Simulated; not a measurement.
Al2CdS4 (I-4, No. 82)

Calculation: PBE0 (PAW).

Settings: plane-wave cutoff 460 eV, 6×6×6 k mesh, Fermi–Dirac smearing 0.01 eV, scalar-relativistic PAW data made under PBE.

Cell (relaxed at this level):

```
Al2CdS4
1.0
   -2.80034     2.80034     5.09288
    2.80034    -2.80034     5.09288
    2.80034     2.80034    -5.09288
Al Cd S
2 1 4
Direct
  0.50000   0.50000   0.00000
  0.25000   0.75000   0.50000
  0.00000   0.00000   0.00000
  0.39598   0.85242   0.98181
  0.14758   0.12939   0.54356
  0.87061   0.41417   0.01819
  0.58583   0.60402   0.45644
```

```
Quantity                                       Value
-------------------------------------------  -------
band gap                                     4.63 eV
smallest direct gap on the k points sampled  4.68 eV
```

Spin–orbit coupling is not included.

Computed values are for the static lattice.
